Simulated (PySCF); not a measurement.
Homolysis of single bonds, series allyl-X. Isolated molecules, 0 K electronic values unless said otherwise. One relaxed conformer stands for each flexible species; it need not be the lowest. Strings in code marks are SMILES.

All values below come from B3LYP-D3(BJ)/def2-TZVP // PBE0-D4/def2-TZVP in PySCF. B3LYP has the VWN-RPA correlation part, as in Gaussian. 

| species | highest occupied spin orbital (eV) |
|---|---|
| whole molecule (`C=CCN`) | – |
| radical fragment (`[CH2]C#N`) | -7.44 |
| radical fragment (`[SH]`) | (withheld) |
| radical fragment (`[CH2][SeH]`) | -5.04 |

Q: Fill in the missing entries.

A: 
- radical fragment (`[SH]`), highest occupied spin orbital (eV): -7.17
